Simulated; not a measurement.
Band gap of 1T (CdI2-type) CdI2 at the measured cell as the share of exact exchange is varied in the full-range PBE0 form (plane-wave PAW, no spin–orbit coupling; the standard share is 25 %).

```
exact exchange (%)  gap (eV)
------------------  --------
5                       2.66
30                      4.33
40                      5.03
60                      6.47
```

Where the gap is open it grows by about 0.69 eV for each 10 % of exact exchange.
